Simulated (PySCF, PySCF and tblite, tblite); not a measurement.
# C4H8O2: conformers and averaged spectra, part 2 of 3

PySCF and tblite. Atoms count from 0.

### Step 8. Single-point energy, conformer 2: PBE0/def2-TZVP in chloroform

The job: settings as JSON, then the geometry in Å.

```
{"job": {"xc": "PBE0", "basis": "def2-TZVP", "solvent": "chloroform", "kind": "sp"}, "charge": 0, "multiplicity": 1}
C     -1.765244     0.386883    -0.680538
C     -1.277034    -0.431162     0.507340
C      0.174641    -0.211367     0.844490
O      0.607190     0.058705     1.933768
O      0.958307    -0.363843    -0.233400
C      2.345782    -0.181384    -0.019839
H     -1.667139     1.466333    -0.487163
H     -2.825455     0.178522    -0.885360
H     -1.186355     0.151325    -1.584516
H     -1.847289    -0.208025     1.419261
H     -1.402161    -1.507416     0.297992
H      2.730762    -0.909940     0.709453
H      2.830569    -0.326941    -0.992226
H      2.555697     0.828597     0.362307
```

The program printed:

```text
coarse grid: 11480 points
cycle   1  E = -307.3466123328  dE =  7.447e-01  |g| = 8.719e-01  |ddm| = 2.629e+00
cycle   2  E = -307.0977181584  dE =  2.489e-01  |g| = 1.472e+00  |ddm| = 1.759e+00
cycle   3  E = -307.4772545467  dE = -3.795e-01  |g| = 2.055e-01  |ddm| = 1.309e+00
cycle   4  E = -307.4845523614  dE = -7.298e-03  |g| = 7.573e-02  |ddm| = 1.560e-01
cycle   5  E = -307.4854393533  dE = -8.870e-04  |g| = 2.065e-02  |ddm| = 4.946e-02
cycle   6  E = -307.4855271066  dE = -8.775e-05  |g| = 4.104e-03  |ddm| = 1.421e-02
cycle   7  E = -307.4855304963  dE = -3.390e-06  |g| = 9.311e-04  |ddm| = 2.995e-03
final grid: 110224 points
cycle   8  E = -307.4760466805  dE = -5.336e-05  |g| = 1.250e-02  |ddm| = 5.250e-02
cycle   9  E = -307.4760136719  dE =  3.301e-05  |g| = 1.846e-02  |ddm| = 1.647e-02
cycle  10  E = -307.4760744004  dE = -6.073e-05  |g| = 1.886e-03  |ddm| = 1.070e-02
cycle  11  E = -307.4760750228  dE = -6.224e-07  |g| = 4.257e-04  |ddm| = 1.248e-03
cycle  12  E = -307.4760750445  dE = -2.174e-08  |g| = 2.267e-04  |ddm| = 3.454e-04
cycle  13  E = -307.4760750546  dE = -1.004e-08  |g| = 2.189e-05  |ddm| = 1.427e-04
cycle  14  E = -307.4760750547  dE = -9.777e-11  |g| = 6.709e-06  |ddm| = 2.326e-05
converged SCF energy = -307.4760750547
```

Wall time 12 s (1 thread of Arm Neoverse V2, shared host); peak memory 0.91 GiB.

This run: HOMO -8.01 eV, LUMO 0.27 eV; dipole 2.40 D.

### Step 9. Couplings, conformer 1: B3LYP/pcJ-1

The job: settings as JSON, then the geometry in Å.

```
{"job": {"xc": "B3LYP", "basis": "pcJ-1", "kind": "j"}, "charge": 0, "multiplicity": 1}
C     -2.247665    -0.388908    -0.318338
C     -1.109991     0.589507    -0.109141
C      0.243279    -0.071439    -0.120796
O      0.447232    -1.246033    -0.281359
O      1.222979     0.822035     0.072455
C      2.539623     0.302391     0.077337
H     -2.255547    -1.158121     0.467243
H     -2.146249    -0.911552    -1.280298
H     -3.217173     0.129265    -0.305925
H     -1.095734     1.376405    -0.882015
H     -1.201808     1.131568     0.846961
H      2.662503    -0.453057     0.868210
H      2.780011    -0.169768    -0.887411
H      3.207555     1.153002     0.258656
```

The program printed:

```text
coarse grid: 11480 points
cycle   1  E = -307.4851342598  dE =  7.189e-01  |g| = 9.622e-01  |ddm| = 2.883e+00
cycle   2  E = -307.0688963342  dE =  4.162e-01  |g| = 1.786e+00  |ddm| = 1.803e+00
cycle   3  E = -307.6343436599  dE = -5.654e-01  |g| = 3.197e-01  |ddm| = 1.361e+00
cycle   4  E = -307.6521455752  dE = -1.780e-02  |g| = 1.052e-01  |ddm| = 2.530e-01
cycle   5  E = -307.6537382349  dE = -1.593e-03  |g| = 3.060e-02  |ddm| = 6.046e-02
cycle   6  E = -307.6539351702  dE = -1.969e-04  |g| = 6.603e-03  |ddm| = 2.324e-02
cycle   7  E = -307.6539440987  dE = -8.928e-06  |g| = 1.328e-03  |ddm| = 5.002e-03
final grid: 110224 points
cycle   8  E = -307.7212024185  dE = -1.478e-04  |g| = 8.350e-03  |ddm| = 1.650e-02
cycle   9  E = -307.7211870388  dE =  1.538e-05  |g| = 1.201e-02  |ddm| = 1.235e-02
cycle  10  E = -307.7212145362  dE = -2.750e-05  |g| = 2.122e-03  |ddm| = 8.116e-03
cycle  11  E = -307.7212151677  dE = -6.315e-07  |g| = 9.538e-04  |ddm| = 1.676e-03
cycle  12  E = -307.7212153141  dE = -1.464e-07  |g| = 3.195e-04  |ddm| = 6.420e-04
cycle  13  E = -307.7212153325  dE = -1.844e-08  |g| = 1.960e-05  |ddm| = 1.866e-04
cycle  14  E = -307.7212153326  dE = -6.094e-11  |g| = 7.950e-06  |ddm| = 1.996e-05
converged SCF energy = -307.7212153326

Indirect spin-spin couplings (Hz)
  i      j    bonds     total        FC       PSO       DSO        SD
  0 C    1 C    1     40.062    40.187    -0.314     0.188         -
  0 C    2 C    2     -0.810    -0.697    -0.164     0.051         -
  0 C    3 O    3     -1.191    -1.327     0.141    -0.005         -
  0 C    4 O    3     -2.550    -2.581    -0.007     0.039         -
  0 C    5 C    4      0.810     0.815     0.066    -0.071         -
  0 C    6 H    1    135.678   133.954     1.085     0.639         -
  0 C    7 H    1    135.740   134.018     1.082     0.639         -
  0 C    8 H    1    132.445   130.607     1.248     0.590         -
  0 C    9 H    2     -3.163    -3.180     0.232    -0.215         -
  0 C   10 H    2     -3.116    -3.133     0.233    -0.216         -
  1 C    2 C    1     61.069    62.518    -1.779     0.330         -
  1 C    3 O    2     -1.647    -2.812     1.131     0.034         -
  1 C    4 O    2    -20.154   -20.606     0.467    -0.016         -
  1 C    5 C    3      1.459     1.485     0.071    -0.097         -
  1 C    6 H    2     -4.700    -4.755     0.195    -0.140         -
  1 C    7 H    2     -4.714    -4.770     0.197    -0.140         -
  1 C    8 H    2     -2.041    -2.069     0.192    -0.165         -
  1 C    9 H    1    131.448   129.587     0.945     0.916         -
  1 C   10 H    1    131.632   129.775     0.941     0.916         -
  1 C   11 H    4     -0.406    -0.368     0.256    -0.294         -
  1 C   12 H    4     -0.401    -0.364     0.256    -0.292         -
  1 C   13 H    4     -0.203    -0.196     0.314    -0.321         -
  2 C    3 O    1     30.060    16.251    13.927    -0.117         -
  2 C    4 O    1     36.592    29.369     7.399    -0.176         -
  2 C    5 C    2     -2.585    -2.242    -0.316    -0.028         -
  2 C    6 H    3      2.161     2.322    -0.301     0.140         -
  2 C    7 H    3      2.177     2.341    -0.305     0.140         -
  2 C    8 H    3     13.646    13.669     0.281    -0.305         -
  2 C    9 H    2     -7.524    -7.523    -0.212     0.211         -
  2 C   10 H    2     -7.492    -7.488    -0.214     0.210         -
  2 C   11 H    3      1.799     2.094    -0.278    -0.017         -
  2 C   12 H    3      1.661     1.949    -0.263    -0.025         -
  2 C   13 H    3      9.583     9.691     0.455    -0.563         -
  3 O    5 C    3     -2.187    -2.408     0.222    -0.001         -
  3 O    8 H    4     -0.370    -0.423    -0.151     0.205         -
  3 O    9 H    3     -1.251    -1.437    -0.076     0.262         -
  3 O   10 H    3     -1.256    -1.447    -0.073     0.264         -
  3 O   11 H    4     -0.265    -0.482     0.307    -0.090         -
  3 O   12 H    4     -0.253    -0.467     0.297    -0.082         -
  3 O   13 H    4     -0.612    -0.780    -0.093     0.261         -
  4 O    5 C    1     20.892    21.940    -0.932    -0.116         -
  4 O    6 H    4      0.352     0.313    -0.104     0.143         -
  4 O    7 H    4      0.355     0.316    -0.105     0.144         -
  4 O    8 H    4     -1.325    -1.314    -0.170     0.159         -
  4 O    9 H    3      0.096     0.008     0.167    -0.079         -
  4 O   10 H    3      0.063    -0.025     0.169    -0.081         -
  4 O   11 H    2     -2.026    -1.370    -0.776     0.120         -
  4 O   12 H    2     -2.069    -1.420    -0.768     0.119         -
  4 O   13 H    2    -15.589   -15.015    -0.625     0.051         -
  5 C    8 H    5      0.468     0.484     0.271    -0.286         -
  5 C    9 H    4     -0.174    -0.149     0.291    -0.317         -
  5 C   10 H    4     -0.156    -0.131     0.292    -0.317         -
  5 C   11 H    1    151.567   150.654     0.136     0.776         -
  5 C   12 H    1    151.433   150.517     0.141     0.775         -
  5 C   13 H    1    151.959   151.020     0.228     0.712         -
  6 H    7 H    2    -15.034   -15.134     2.405    -2.305         -
  6 H    8 H    2    -13.721   -13.795     2.665    -2.591         -
  6 H    9 H    3     17.309    17.386     2.688    -2.765         -
  6 H   10 H    3      4.336     4.430     0.418    -0.513         -
  7 H    8 H    2    -13.735   -13.809     2.664    -2.590         -
  7 H    9 H    3      4.315     4.409     0.419    -0.513         -
  7 H   10 H    3     17.314    17.391     2.689    -2.766         -
  8 H    9 H    3      3.890     3.990     0.408    -0.508         -
  8 H   10 H    3      3.844     3.944     0.413    -0.513         -
  9 H   10 H    2    -21.301   -21.487     1.892    -1.706         -
  9 H   11 H    5      0.543     0.660     1.337    -1.454         -
  9 H   12 H    5      0.552     0.647     0.591    -0.686         -
 10 H   11 H    5      0.518     0.614     0.610    -0.706         -
 10 H   12 H    5      0.556     0.673     1.335    -1.451         -
 11 H   12 H    2    -13.091   -13.134     2.264    -2.221         -
 11 H   13 H    2    -10.930   -10.907     2.577    -2.599         -
 12 H   13 H    2    -10.960   -10.938     2.576    -2.598         -
```

It took 31 s on 1 thread of Arm Neoverse V2, shared host; peak memory 1.1 GiB.

Key values: HOMO -7.68 eV, LUMO 0.16 eV; dipole 1.77 D.

### Step 10. Couplings, conformer 2: B3LYP/pcJ-1

The job: settings as JSON, then the geometry in Å.

```
{"job": {"xc": "B3LYP", "basis": "pcJ-1", "kind": "j"}, "charge": 0, "multiplicity": 1}
C     -1.765244     0.386883    -0.680538
C     -1.277034    -0.431162     0.507340
C      0.174641    -0.211367     0.844490
O      0.607190     0.058705     1.933768
O      0.958307    -0.363843    -0.233400
C      2.345782    -0.181384    -0.019839
H     -1.667139     1.466333    -0.487163
H     -2.825455     0.178522    -0.885360
H     -1.186355     0.151325    -1.584516
H     -1.847289    -0.208025     1.419261
H     -1.402161    -1.507416     0.297992
H      2.730762    -0.909940     0.709453
H      2.830569    -0.326941    -0.992226
H      2.555697     0.828597     0.362307
```

The program printed:

```text
coarse grid: 11480 points
cycle   1  E = -307.4852548451  dE =  7.114e-01  |g| = 9.578e-01  |ddm| = 2.867e+00
cycle   2  E = -307.0908813398  dE =  3.944e-01  |g| = 1.757e+00  |ddm| = 1.681e+00
cycle   3  E = -307.6329789656  dE = -5.421e-01  |g| = 3.116e-01  |ddm| = 1.243e+00
cycle   4  E = -307.6499854798  dE = -1.701e-02  |g| = 1.060e-01  |ddm| = 2.485e-01
cycle   5  E = -307.6516459582  dE = -1.660e-03  |g| = 3.040e-02  |ddm| = 6.299e-02
cycle   6  E = -307.6518396122  dE = -1.937e-04  |g| = 6.182e-03  |ddm| = 2.288e-02
cycle   7  E = -307.6518471070  dE = -7.495e-06  |g| = 1.449e-03  |ddm| = 4.491e-03
final grid: 110224 points
cycle   8  E = -307.7197084257  dE = -1.483e-04  |g| = 8.079e-03  |ddm| = 1.697e-02
cycle   9  E = -307.7196937045  dE =  1.472e-05  |g| = 1.163e-02  |ddm| = 1.128e-02
cycle  10  E = -307.7197194807  dE = -2.578e-05  |g| = 2.162e-03  |ddm| = 7.608e-03
cycle  11  E = -307.7197201336  dE = -6.529e-07  |g| = 9.676e-04  |ddm| = 1.645e-03
cycle  12  E = -307.7197202839  dE = -1.503e-07  |g| = 2.951e-04  |ddm| = 6.218e-04
cycle  13  E = -307.7197203000  dE = -1.608e-08  |g| = 1.725e-05  |ddm| = 1.767e-04
cycle  14  E = -307.7197203000  dE = -4.525e-11  |g| = 8.393e-06  |ddm| = 1.886e-05
converged SCF energy = -307.7197203000

Indirect spin-spin couplings (Hz)
  i      j    bonds     total        FC       PSO       DSO        SD
  0 C    1 C    1     35.375    35.387    -0.202     0.189         -
  0 C    2 C    2     -2.260    -2.119    -0.198     0.056         -
  0 C    3 O    3     -0.589    -0.620    -0.013     0.044         -
  0 C    4 O    3     -1.138    -1.241     0.124    -0.022         -
  0 C    6 H    1    133.480   131.709     1.144     0.628         -
  0 C    7 H    1    134.323   132.557     1.179     0.587         -
  0 C    8 H    1    137.176   135.522     1.004     0.650         -
  0 C    9 H    2     -3.004    -3.047     0.258    -0.214         -
  0 C   10 H    2     -5.423    -5.460     0.216    -0.180         -
  0 C   11 H    5      0.437     0.451     0.272    -0.286         -
  0 C   13 H    5      0.183     0.193     0.133    -0.144         -
  1 C    2 C    1     62.529    63.854    -1.654     0.329         -
  1 C    3 O    2     -2.403    -3.594     1.156     0.035         -
  1 C    4 O    2    -19.292   -19.691     0.416    -0.017         -
  1 C    5 C    3      1.345     1.366     0.078    -0.099         -
  1 C    6 H    2     -3.110    -3.124     0.153    -0.139         -
  1 C    7 H    2     -2.963    -3.008     0.201    -0.157         -
  1 C    8 H    2     -4.706    -4.770     0.191    -0.126         -
  1 C    9 H    1    139.215   137.599     0.719     0.896         -
  1 C   10 H    1    129.931   128.061     0.960     0.910         -
  1 C   11 H    4     -0.415    -0.382     0.261    -0.294         -
  1 C   12 H    4     -0.189    -0.177     0.323    -0.335         -
  1 C   13 H    4     -0.426    -0.393     0.268    -0.302         -
  2 C    3 O    1     30.157    16.299    13.972    -0.114         -
  2 C    4 O    1     37.263    29.991     7.451    -0.179         -
  2 C    5 C    2     -2.567    -2.218    -0.322    -0.027         -
  2 C    6 H    3      2.484     2.410    -0.128     0.203         -
  2 C    7 H    3     12.915    12.882     0.327    -0.294         -
  2 C    8 H    3      2.456     2.552    -0.229     0.132         -
  2 C    9 H    2     -5.302    -4.980    -0.511     0.189         -
  2 C   10 H    2     -7.709    -7.791    -0.139     0.221         -
  2 C   11 H    3      1.596     1.888    -0.265    -0.026         -
  2 C   12 H    3      9.413     9.519     0.455    -0.561         -
  2 C   13 H    3      1.838     2.131    -0.278    -0.015         -
  3 O    5 C    3     -2.170    -2.395     0.225    -0.001         -
  3 O    7 H    4     -0.288    -0.269    -0.225     0.206         -
  3 O    8 H    4      0.226     0.090    -0.072     0.208         -
  3 O    9 H    3     -0.739    -1.186     0.452    -0.006         -
  3 O   10 H    3     -1.516    -1.628    -0.112     0.224         -
  3 O   11 H    4     -0.252    -0.474     0.301    -0.080         -
  3 O   12 H    4     -0.608    -0.777    -0.094     0.264         -
  3 O   13 H    4     -0.273    -0.493     0.306    -0.087         -
  4 O    5 C    1     20.753    21.779    -0.907    -0.119         -
  4 O    7 H    4      0.167     0.109    -0.083     0.142         -
  4 O    9 H    3     -6.659    -6.769    -0.149     0.259         -
  4 O   10 H    3      0.752     0.707     0.074    -0.030         -
  4 O   11 H    2     -2.034    -1.382    -0.766     0.114         -
  4 O   12 H    2    -15.595   -15.033    -0.606     0.044         -
  4 O   13 H    2     -1.983    -1.327    -0.769     0.113         -
  5 C    9 H    4      1.682     1.721     0.368    -0.407         -
  5 C   10 H    4     -0.282    -0.263     0.300    -0.320         -
  5 C   11 H    1    151.564   150.653     0.133     0.778         -
  5 C   12 H    1    151.831   150.891     0.221     0.718         -
  5 C   13 H    1    151.595   150.686     0.127     0.782         -
  6 H    7 H    2    -14.210   -14.280     2.605    -2.535         -
  6 H    8 H    2    -13.818   -13.912     2.453    -2.359         -
  6 H    9 H    3      4.349     4.444     0.393    -0.487         -
  6 H   10 H    3     17.617    17.696     2.676    -2.755         -
  7 H    8 H    2    -14.069   -14.153     2.618    -2.535         -
  7 H    9 H    3      3.697     3.800     0.432    -0.535         -
  7 H   10 H    3      5.360     5.453     0.348    -0.441         -
  8 H    9 H    3     17.388    17.455     2.677    -2.744         -
  8 H   10 H    3      4.571     4.650     0.308    -0.387         -
  9 H   10 H    2    -15.525   -15.676     2.122    -1.971         -
  9 H   11 H    5     -0.171    -0.062     1.096    -1.206         -
  9 H   13 H    5     -0.189    -0.077     1.047    -1.159         -
 10 H   11 H    5      0.629     0.719     0.535    -0.625         -
 10 H   13 H    5      0.525     0.642     1.360    -1.477         -
 11 H   12 H    2    -10.881   -10.860     2.570    -2.592         -
 11 H   13 H    2    -13.207   -13.249     2.256    -2.214         -
 12 H   13 H    2    -10.928   -10.908     2.565    -2.585         -
```

Run time: 31 s. Hardware: 1 thread of Arm Neoverse V2, shared host; peak memory 1.1 GiB.

In short: HOMO -7.58 eV, LUMO 0.08 eV; dipole 1.94 D.

### Step 11. Excited states, conformer 1: CAM-B3LYP/def2-SVPD in chloroform

The job: settings as JSON, then the geometry in Å.

```
{"job": {"xc": "CAM-B3LYP", "basis": "def2-SVPD", "nstates": 8, "ntriplets": 0, "solvent": "chloroform", "kind": "uv"}, "charge": 0, "multiplicity": 1}
C     -2.247665    -0.388908    -0.318338
C     -1.109991     0.589507    -0.109141
C      0.243279    -0.071439    -0.120796
O      0.447232    -1.246033    -0.281359
O      1.222979     0.822035     0.072455
C      2.539623     0.302391     0.077337
H     -2.255547    -1.158121     0.467243
H     -2.146249    -0.911552    -1.280298
H     -3.217173     0.129265    -0.305925
H     -1.095734     1.376405    -0.882015
H     -1.201808     1.131568     0.846961
H      2.662503    -0.453057     0.868210
H      2.780011    -0.169768    -0.887411
H      3.207555     1.153002     0.258656
```

The program printed:

```text
coarse grid: 11480 points
cycle   1  E = -307.1457010833  dE =  8.412e-01  |g| = 8.735e-01  |ddm| = 5.108e+00
cycle   2  E = -307.0110131761  dE =  1.347e-01  |g| = 1.262e+00  |ddm| = 2.176e+00
cycle   3  E = -307.2916517579  dE = -2.806e-01  |g| = 1.247e-01  |ddm| = 1.443e+00
cycle   4  E = -307.2939488005  dE = -2.297e-03  |g| = 6.230e-02  |ddm| = 1.561e-01
cycle   5  E = -307.2946214580  dE = -6.727e-04  |g| = 1.099e-02  |ddm| = 6.242e-02
cycle   6  E = -307.2946471261  dE = -2.567e-05  |g| = 3.449e-03  |ddm| = 2.044e-02
cycle   7  E = -307.2946502634  dE = -3.137e-06  |g| = 6.355e-04  |ddm| = 6.077e-03
final grid: 110224 points
cycle   8  E = -307.3624194390  dE = -2.906e-05  |g| = 3.647e-03  |ddm| = 6.378e-02
cycle   9  E = -307.3624194933  dE = -5.438e-08  |g| = 3.843e-03  |ddm| = 1.175e-02
cycle  10  E = -307.3624225111  dE = -3.018e-06  |g| = 5.265e-04  |ddm| = 4.543e-03
cycle  11  E = -307.3624225574  dE = -4.623e-08  |g| = 1.922e-04  |ddm| = 8.084e-04
cycle  12  E = -307.3624225638  dE = -6.411e-09  |g| = 7.502e-05  |ddm| = 2.910e-04
cycle  13  E = -307.3624225649  dE = -1.090e-09  |g| = 1.498e-05  |ddm| = 7.308e-05
cycle  14  E = -307.3624225649  dE = -5.343e-11  |g| = 4.182e-06  |ddm| = 2.517e-05
converged SCF energy = -307.3624225649

Static polarisability (au): isotropic 68.096, principal 56.539 69.446 78.304

Singlet excitations
state   eV       nm        f      main configurations
  1   6.1086    203.0   0.00100   H->L+1 0.96
  2   7.8881    157.2   0.01729   H->L 0.87
  3   8.1415    152.3   0.17484   H-1->L+1 0.91
  4   8.4410    146.9   0.02137   H-1->L 0.87
  5   8.7859    141.1   0.00019   H-3->L+1 0.87
  6   9.0510    137.0   0.11367   H-2->L+1 0.62, H->L+2 0.21, H->L+3 0.10
  7   9.1108    136.1   0.00370   H->L+3 0.62, H->L+2 0.27
  8   9.2783    133.6   0.04919   H->L+2 0.41, H-2->L+1 0.32, H->L+3 0.15
```

Run time: 31 s. Hardware: 1 thread of Arm Neoverse V2, shared host; peak memory 0.9 GiB.

Key values: HOMO -9.71 eV, LUMO 1.27 eV; dipole 2.27 D; S1 6.11 eV.

(Part 2 of 3 ends here.)
